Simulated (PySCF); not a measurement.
# Mg2: the SCF solver's settings

The same problem is solved with other solver options, one edit a run.

The runs use PySCF 2.14.0; each script names its method and basis.

1 further run of the same task is left out (it didn't finish).

## (1) The starting structure

Mg2: 2 atoms, charge 0, spin multiplicity 1.

No contacts short enough for the rule that draws bonds.

## (2) The base run

File input.py:

```python
from pyscf import gto, scf, cc

mol = gto.M(
    atom='Mg 0 0 0; Mg 0 0 3.116',
    basis='ano-rcc-vdzp',
    charge=0,
    spin=0,
    verbose=4,
)
mf = scf.RHF(mol)
mf = mf.sfx2c1e()
mf.kernel()
mycc = cc.CCSD(mf)
mycc.kernel()
e = mycc.eeccsd(nroots=3)[0]
print('roots (eV) =', (e*27.211386).round(3))
mf.dip_moment()
print('orbital energies (hartree):', mf.mo_energy[..., max(0, mol.nelec[1]-3):mol.nelec[0]+3].round(4))
```

The run is started by

```console
OMP_NUM_THREADS=1 python input.py
```

The log of this run is left out.

It gives: E(SCF) = -399.824330 Eh, 7 cycles, E(CCSD) − E(SCF) = -0.42533 Eh, μ = 0.00 D, excitation roots 1.807, 1.807, 1.815, 1.815 eV.

The bond length is a typed value, not an optimised one.

## (3) DIIS space off

Variant 1 changes DIIS space: default → off.

input.py, as its differences from that of step 2:

```diff
@@ -11,2 +11,3 @@
 mf = mf.sfx2c1e()
+mf.diis = False
 mf.kernel()
```

The run is started by

```console
OMP_NUM_THREADS=1 python input.py
```

Log:

```text
PySCF version 2.14.0

[INPUT] verbose = 4
[INPUT] num. atoms = 2
[INPUT] num. electrons = 24
[INPUT] charge = 0
[INPUT] spin (= nelec alpha-beta = 2S) = 0
[INPUT] symmetry False subgroup None
[INPUT] Mole.unit = angstrom
[INPUT] Symbol           X                Y                Z      unit          X                Y                Z       unit  Magmom
[INPUT]  1 Mg     0.000000000000   0.000000000000   0.000000000000 AA    0.000000000000   0.000000000000   0.000000000000 Bohr   0.0
[INPUT]  2 Mg     0.000000000000   0.000000000000   3.116000000000 AA    0.000000000000   0.000000000000   5.888386604145 Bohr   0.0

nuclear repulsion = 24.4549160373813
number of shells = 6
number of NR pGTOs = 166
number of NR cGTOs = 36
basis = ano-rcc-vdzp
ecp = {}

******** <class 'pyscf.x2c.sfx2c1e.sfX2C1eRHF'> ********
method = sfX2C1eRHF
initial guess = minao
damping factor = 0
level_shift factor = 0
DIIS disabled
SCF conv_tol = 1e-09
SCF conv_tol_grad = None
SCF max_cycles = 50
direct_scf = True
direct_scf_tol = 1e-13

******** <class 'pyscf.x2c.sfx2c1e.SpinFreeX2CHelper'> ********
approx = 1e
xuncontract = 1
Set gradient conv threshold to 3.16228e-05
Initial guess from minao.
init E= -399.924912266854
  HOMO = -0.166709217161772  LUMO = 0.0406895186936815  gap/eV = 5.64361
cycle= 1 E= -399.823373079055  delta_E= 0.102  |g|= 0.0368  |ddm|= 0.941
  HOMO = -0.210572576494721  LUMO = 0.0352495878968314  gap/eV = 6.68916
cycle= 2 E= -399.824234709636  delta_E= -0.000862  |g|= 0.0143  |ddm|= 0.0861
  HOMO = -0.207765005275545  LUMO = 0.0381940068874048  gap/eV = 6.69289
cycle= 3 E= -399.824314013686  delta_E= -7.93e-05  |g|= 0.00326  |ddm|= 0.0291
  HOMO = -0.207311625356762  LUMO = 0.038262538207882  gap/eV = 6.68241
cycle= 4 E= -399.824327344522  delta_E= -1.33e-05  |g|= 0.00137  |ddm|= 0.0134
  HOMO = -0.207102530214362  LUMO = 0.0383084574191123  gap/eV = 6.67797
cycle= 5 E= -399.824329853724  delta_E= -2.51e-06  |g|= 0.000566  |ddm|= 0.00648
  HOMO = -0.207032436010348  LUMO = 0.0382988776430124  gap/eV = 6.67581
cycle= 6 E= -399.824330337293  delta_E= -4.84e-07  |g|= 0.000241  |ddm|= 0.00294
  HOMO = -0.206999744566615  LUMO = 0.0382959417789559  gap/eV = 6.67484
cycle= 7 E= -399.824330431104  delta_E= -9.38e-08  |g|= 0.000106  |ddm|= 0.00132
  HOMO = -0.206986455360698  LUMO = 0.0382933687272028  gap/eV = 6.67440
cycle= 8 E= -399.824330449342  delta_E= -1.82e-08  |g|= 4.61e-05  |ddm|= 0.000591
  HOMO = -0.206980422193956  LUMO = 0.0382923515041046  gap/eV = 6.67421
cycle= 9 E= -399.82433045289  delta_E= -3.55e-09  |g|= 2.04e-05  |ddm|= 0.000262
  HOMO = -0.206977836959698  LUMO = 0.0382918249371448  gap/eV = 6.67413
cycle= 10 E= -399.824330453581  delta_E= -6.91e-10  |g|= 8.96e-06  |ddm|= 0.000116
  HOMO = -0.206976681186224  LUMO = 0.0382916038481158  gap/eV = 6.67409
Extra cycle  E= -399.824330453715  delta_E= -1.34e-10  |g|= 3.96e-06  |ddm|= 5.12e-05
converged SCF energy = -399.824330453715

******** <class 'pyscf.cc.ccsd.CCSD'> ********
CC2 = 0
CCSD nocc = 12, nmo = 36
max_cycle = 50
direct = 0
conv_tol = 1e-07
conv_tol_normt = 1e-05
diis_space = 6
diis_start_cycle = 0
diis_start_energy_diff = 1e+09
Init t2, MP2 energy = -400.223015784913  E_corr(MP2) -0.398685331197629
Init E_corr(CCSD) = -0.39868533121613
cycle = 1  E_corr(CCSD) = -0.415049573831794  dE = -0.0163642426  norm(t1,t2) = 0.0819821
cycle = 2  E_corr(CCSD) = -0.421306137823143  dE = -0.00625656399  norm(t1,t2) = 0.0381081
cycle = 3  E_corr(CCSD) = -0.425415009605988  dE = -0.00410887178  norm(t1,t2) = 0.0184398
cycle = 4  E_corr(CCSD) = -0.425353615568606  dE = 6.13940374e-05  norm(t1,t2) = 0.002341
cycle = 5  E_corr(CCSD) = -0.425317119558722  dE = 3.64960099e-05  norm(t1,t2) = 0.000825011
cycle = 6  E_corr(CCSD) = -0.425340428749836  dE = -2.33091911e-05  norm(t1,t2) = 0.000373713
cycle = 7  E_corr(CCSD) = -0.425328359537669  dE = 1.20692122e-05  norm(t1,t2) = 9.49073e-05
cycle = 8  E_corr(CCSD) = -0.425330128714601  dE = -1.76917693e-06  norm(t1,t2) = 3.07422e-05
cycle = 9  E_corr(CCSD) = -0.425330459791337  dE = -3.31076735e-07  norm(t1,t2) = 7.86159e-06
cycle = 10  E_corr(CCSD) = -0.425330444462824  dE = 1.53285126e-08  norm(t1,t2) = 3.82935e-06
CCSD converged
E(CCSD) = -400.2496608981782  E_corr = -0.425330444462824

******** <class 'pyscf.cc.eom_rccsd.EOMEESpinFlip'> ********
max_space = 20
max_cycle = 50
conv_tol = 1e-07
partition = None
EOM-CCSD root 0 E = 0.0664141121720767  qpwt = 0.971451  conv = True
EOM-CCSD root 1 E = 0.0666939842060013  qpwt = 0.968205  conv = True
roots (eV) = [1.807 1.807 1.815 1.815]
Dipole moment(X, Y, Z, Debye): -0.00000,  0.00000,  0.00000
orbital energies (hartree): [-2.2779 -0.3104 -0.207   0.0383  0.0383  0.043 ]
```

Wall time 4.5 s (1 thread of Arm Neoverse V1, shared host).

Outcome: E(SCF) = -399.824330 Eh (no change), 10 cycles, E(CCSD) − E(SCF) = -0.42533 Eh, μ = 0.00 D, excitation roots 1.807, 1.807, 1.815, 1.815 eV.

## (4) Initial guess atom

Variant 2 changes initial guess: minao → atom.

input.py, as its differences from that of step 2:

```diff
@@ -11,2 +11,3 @@
 mf = mf.sfx2c1e()
+mf.init_guess = 'atom'
 mf.kernel()
```

The run is started by

```console
OMP_NUM_THREADS=1 python input.py
```

Log:

```text
[... 22 set-up lines left out, the same as in an earlier log ...]
initial guess = atom
[... 2 set-up lines left out, the same as in an earlier log ...]
DIIS = <class 'pyscf.scf.diis.CDIIS'>
diis_start_cycle = 1
diis_space = 8
diis_damp = 0
[... 10 set-up lines left out, the same as in an earlier log ...]
Initial guess from superposition of atomic densities.
Spherically averaged atomic HF for {'Mg'}
[... 1 set-up line left out, the same as in an earlier log ...]
******** <class 'pyscf.scf.atom_hf.AtomSphAverageRHF'> ********
method = AtomSphAverageRHF
[... 3 set-up lines left out, the same as in an earlier log ...]
DIIS = <class 'pyscf.scf.diis.CDIIS'>
diis_start_cycle = 1
diis_space = 8
diis_damp = 0
[... 5 set-up lines left out, the same as in an earlier log ...]
atom = Mg
[... 2 set-up lines left out, the same as in an earlier log ...]
init E= -199.55361931898
cycle= 1 E= -199.554331930812  delta_E= -0.000713  |g|=    0  |ddm|= 0.0574
cycle= 2 E= -199.554376348187  delta_E= -4.44e-05  |g|=    0  |ddm|= 0.0107
cycle= 3 E= -199.554379383061  delta_E= -3.03e-06  |g|=    0  |ddm|= 0.00292
cycle= 4 E= -199.554379609668  delta_E= -2.27e-07  |g|=    0  |ddm|= 0.00136
cycle= 5 E= -199.554379609694  delta_E= -2.62e-11  |g|=    0  |ddm|= 7.05e-06
Extra cycle  E= -199.554379609694  delta_E= -8.53e-14  |g|=    0  |ddm|= 2.07e-07
Atomic HF for atom  Mg  converged. SCF energy = -199.554379609694

init E= -399.932014529817
  HOMO = -0.168559043185315  LUMO = 0.0360475583746839  gap/eV = 5.56763
cycle= 1 E= -399.823410592379  delta_E= 0.109  |g|= 0.0372  |ddm|= 0.944
  HOMO = -0.210801304518192  LUMO = 0.0345484212746295  gap/eV = 6.67631
cycle= 2 E= -399.824258043438  delta_E= -0.000847  |g|= 0.0138  |ddm|= 0.0882
  HOMO = -0.208484779587195  LUMO = 0.037233632509856  gap/eV = 6.68634
cycle= 3 E= -399.824310796322  delta_E= -5.28e-05  |g|= 0.00431  |ddm|= 0.0199
  HOMO = -0.20705769059412  LUMO = 0.03842264093382  gap/eV = 6.67986
cycle= 4 E= -399.824329497288  delta_E= -1.87e-05  |g|= 0.000751  |ddm|= 0.0194
  HOMO = -0.206998598748453  LUMO = 0.0383209364383903  gap/eV = 6.67548
cycle= 5 E= -399.824330394968  delta_E= -8.98e-07  |g|= 0.000186  |ddm|= 0.00523
  HOMO = -0.206970662840629  LUMO = 0.0383060567974504  gap/eV = 6.67432
cycle= 6 E= -399.824330452565  delta_E= -5.76e-08  |g|= 4.71e-05  |ddm|= 0.00154
  HOMO = -0.206975885184882  LUMO = 0.0382917629665932  gap/eV = 6.67407
cycle= 7 E= -399.824330453743  delta_E= -1.18e-09  |g|= 2.78e-06  |ddm|= 0.000258
  HOMO = -0.206975785361815  LUMO = 0.0382914230636581  gap/eV = 6.67406
cycle= 8 E= -399.824330453748  delta_E= -4.38e-12  |g|= 1.23e-07  |ddm|= 1.78e-05
  HOMO = -0.206975780622146  LUMO = 0.0382914199670398  gap/eV = 6.67406
Extra cycle  E= -399.824330453748  delta_E= -2.27e-13  |g|= 2.39e-08  |ddm|= 5.76e-07
converged SCF energy = -399.824330453748

******** <class 'pyscf.cc.ccsd.CCSD'> ********
CC2 = 0
CCSD nocc = 12, nmo = 36
max_cycle = 50
direct = 0
conv_tol = 1e-07
conv_tol_normt = 1e-05
diis_space = 6
diis_start_cycle = 0
diis_start_energy_diff = 1e+09
Init t2, MP2 energy = -400.223015797555  E_corr(MP2) -0.398685343806797
Init E_corr(CCSD) = -0.398685343806798
cycle = 1  E_corr(CCSD) = -0.415049584967751  dE = -0.0163642412  norm(t1,t2) = 0.081982
cycle = 2  E_corr(CCSD) = -0.421306145585671  dE = -0.00625656062  norm(t1,t2) = 0.0381079
cycle = 3  E_corr(CCSD) = -0.425414993301131  dE = -0.00410884772  norm(t1,t2) = 0.0184396
cycle = 4  E_corr(CCSD) = -0.425353602682127  dE = 6.1390619e-05  norm(t1,t2) = 0.00234083
cycle = 5  E_corr(CCSD) = -0.425317106571289  dE = 3.64961108e-05  norm(t1,t2) = 0.000824922
cycle = 6  E_corr(CCSD) = -0.425340412656473  dE = -2.33060852e-05  norm(t1,t2) = 0.000373671
cycle = 7  E_corr(CCSD) = -0.425328344472781  dE = 1.20681837e-05  norm(t1,t2) = 9.49021e-05
cycle = 8  E_corr(CCSD) = -0.425330113432572  dE = -1.76895979e-06  norm(t1,t2) = 3.07405e-05
cycle = 9  E_corr(CCSD) = -0.425330444498121  dE = -3.31065549e-07  norm(t1,t2) = 7.86069e-06
cycle = 10  E_corr(CCSD) = -0.425330429181653  dE = 1.53164675e-08  norm(t1,t2) = 3.82873e-06
CCSD converged
E(CCSD) = -400.2496608829297  E_corr = -0.4253304291816535

******** <class 'pyscf.cc.eom_rccsd.EOMEESpinFlip'> ********
max_space = 20
max_cycle = 50
conv_tol = 1e-07
partition = None
EOM-CCSD root 0 E = 0.06641411144305023  qpwt = 0.971451  conv = True
EOM-CCSD root 1 E = 0.06669395098435149  qpwt = 0.968206  conv = True
roots (eV) = [1.807 1.807 1.815 1.815]
Dipole moment(X, Y, Z, Debye): -0.00000,  0.00000,  0.00000
orbital energies (hartree): [-2.2779 -0.3104 -0.207   0.0383  0.0383  0.043 ]
```

It took 4.5 s on 1 thread of Arm Neoverse V1, shared host.

Result: E(SCF) = -399.824330 Eh (no change), 8 cycles, E(CCSD) − E(SCF) = -0.42533 Eh, μ = 0.00 D, excitation roots 1.807, 1.807, 1.815, 1.815 eV.

## (5) Point-group symmetry on

Variant 3 changes point-group symmetry: off → on.

input.py, as its differences from that of step 2:

```diff
@@ -7,2 +7,3 @@
     spin=0,
+    symmetry=True,
     verbose=4,
```

The run is started by

```console
OMP_NUM_THREADS=1 python input.py
```

Log:

```text
[... 7 set-up lines left out, the same as in an earlier log ...]
[INPUT] symmetry True subgroup None
[... 6 set-up lines left out, the same as in an earlier log ...]
point group symmetry = Dooh
symmetry origin: [0.        0.        2.9441933]
symmetry axis x: [1. 0. 0.]
symmetry axis y: [0. 1. 0.]
symmetry axis z: [0. 0. 1.]
num. orbitals of irrep A1g = 8
num. orbitals of irrep E1gx = 4
num. orbitals of irrep E1gy = 4
num. orbitals of irrep A1u = 8
num. orbitals of irrep E1uy = 4
num. orbitals of irrep E1ux = 4
num. orbitals of irrep E2gx = 1
num. orbitals of irrep E2gy = 1
num. orbitals of irrep E2uy = 1
num. orbitals of irrep E2ux = 1
[... 6 set-up lines left out, the same as in an earlier log ...]
******** <class 'pyscf.x2c.sfx2c1e.sfX2C1eSymAdaptedRHF'> ********
method = sfX2C1eSymAdaptedRHF
[... 16 set-up lines left out, the same as in an earlier log ...]
Freeze 0 electrons in irreps []
    24 free electrons in irreps A1g E1gx E1gy A1u E1uy E1ux E2gx E2gy E2uy E2ux
[... 2 set-up lines left out, the same as in an earlier log ...]
init E= -399.924912266854
HOMO (A1u) = -0.166709217161773  LUMO (E1ux) = 0.0406895187044771  gap/eV = 5.64361
cycle= 1 E= -399.823373079056  delta_E= 0.102  |g|= 0.0368  |ddm|= 0.941
HOMO (A1u) = -0.210572576494716  LUMO (E1ux) = 0.0352495879076464  gap/eV = 6.68916
cycle= 2 E= -399.824234709636  delta_E= -0.000862  |g|= 0.0143  |ddm|= 0.0861
HOMO (A1u) = -0.208391208351816  LUMO (E1ux) = 0.0375364550701622  gap/eV = 6.69203
cycle= 3 E= -399.824302880082  delta_E= -6.82e-05  |g|= 0.00475  |ddm|= 0.0226
HOMO (A1u) = -0.207069756182528  LUMO (E1ux) = 0.0384407632443793  gap/eV = 6.68068
cycle= 4 E= -399.824329337497  delta_E= -2.65e-05  |g|= 0.000788  |ddm|= 0.024
HOMO (A1u) = -0.206977599944622  LUMO (E1ux) = 0.0383502270617804  gap/eV = 6.67571
cycle= 5 E= -399.824330392504  delta_E= -1.06e-06  |g|= 0.000226  |ddm|= 0.00574
HOMO (A1u) = -0.206972442169341  LUMO (E1ux) = 0.0383033153019969  gap/eV = 6.67429
cycle= 6 E= -399.824330452771  delta_E= -6.03e-08  |g|= 4.62e-05  |ddm|= 0.00173
HOMO (A1u) = -0.206975900369798  LUMO (E1ux) = 0.038291752988334  gap/eV = 6.67407
cycle= 7 E= -399.824330453743  delta_E= -9.72e-10  |g|= 3.02e-06  |ddm|= 0.00025
HOMO (A1u) = -0.206975886191706  LUMO (E1ux) = 0.0382914726305383  gap/eV = 6.67406
Extra cycle  E= -399.824330453747  delta_E= -4.21e-12  |g|= 6.9e-07  |ddm|= 1.23e-05
converged SCF energy = -399.824330453747

******** <class 'pyscf.cc.ccsd.CCSD'> ********
CC2 = 0
CCSD nocc = 12, nmo = 36
max_cycle = 50
direct = 0
conv_tol = 1e-07
conv_tol_normt = 1e-05
diis_space = 6
diis_start_cycle = 0
diis_start_energy_diff = 1e+09
Init t2, MP2 energy = -400.223015795409  E_corr(MP2) -0.398685341662048
Init E_corr(CCSD) = -0.398685341662463
cycle = 1  E_corr(CCSD) = -0.415049584364254  dE = -0.0163642427  norm(t1,t2) = 0.081983
cycle = 2  E_corr(CCSD) = -0.421306145036577  dE = -0.00625656067  norm(t1,t2) = 0.0381081
cycle = 3  E_corr(CCSD) = -0.425414950773341  dE = -0.00410880574  norm(t1,t2) = 0.0184397
cycle = 4  E_corr(CCSD) = -0.425353631197047  dE = 6.13195763e-05  norm(t1,t2) = 0.00234094
cycle = 5  E_corr(CCSD) = -0.425317113636522  dE = 3.65175605e-05  norm(t1,t2) = 0.000825113
cycle = 6  E_corr(CCSD) = -0.425340410037306  dE = -2.32964008e-05  norm(t1,t2) = 0.000373723
cycle = 7  E_corr(CCSD) = -0.425328349364575  dE = 1.20606727e-05  norm(t1,t2) = 9.49168e-05
cycle = 8  E_corr(CCSD) = -0.425330115543181  dE = -1.76617861e-06  norm(t1,t2) = 3.07411e-05
cycle = 9  E_corr(CCSD) = -0.425330446617621  dE = -3.3107444e-07  norm(t1,t2) = 7.86086e-06
cycle = 10  E_corr(CCSD) = -0.425330431406847  dE = 1.52107734e-08  norm(t1,t2) = 3.82891e-06
CCSD converged
E(CCSD) = -400.2496608851542  E_corr = -0.4253304314068475

******** <class 'pyscf.cc.eom_rccsd.EOMEESpinFlip'> ********
max_space = 20
max_cycle = 50
conv_tol = 1e-07
partition = None
EOM-CCSD root 0 E = 0.06641411243665099  qpwt = 0.971451  conv = True
EOM-CCSD root 1 E = 0.06669408104612178  qpwt = 0.968205  conv = True
roots (eV) = [1.807 1.807 1.815 1.815]
Dipole moment(X, Y, Z, Debye): -0.00000,  0.00000, -0.00000
orbital energies (hartree): [-2.2779 -0.3104 -0.207   0.0383  0.0383  0.043 ]
```

Wall time 4.5 s (1 thread of Arm Neoverse V1, shared host).

Result: E(SCF) = -399.824330 Eh (no change), 7 cycles, E(CCSD) − E(SCF) = -0.42533 Eh, μ = 0.00 D, excitation roots 1.807, 1.807, 1.815, 1.815 eV.

(Part 1 of 2 ends here.)
